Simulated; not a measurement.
System: rock-salt RbI. Method: PBE0 (PAW).

Numerical settings: plane-wave cutoff 460 eV, 6×6×6 k mesh, Fermi–Dirac smearing 0.01 eV, scalar-relativistic PAW data made under PBE.

On both sides of the equilibrium volume: at 50.223 Å³/atom the pressure is 0.27 GPa and the direct gap at Γ 5.548 eV; at 52.798 Å³/atom they are -0.23 GPa and 5.438 eV. The fitted bulk modulus is 9.89 GPa.

**Question.** Work out the volume deformation potential of this gap and its pressure coefficient, in two ways.

**Answer.** a_V = dE_g/d ln V = (5.438 − 5.548)/ln(52.798/50.223) = -2.20 eV. Since dP = −B d ln V, dE_g/dP = −a_V/B = 222 meV/GPa. Straight from the pressures: (5.548 − 5.438)/(0.27 − (-0.23)) = 220 meV/GPa. At this level and over this range the gap at Γ widens under pressure.

Spin–orbit coupling is not included; with these elements it can move the gap by several tenths of an eV or more.

The program is a quantum-chemistry and plane-wave code.
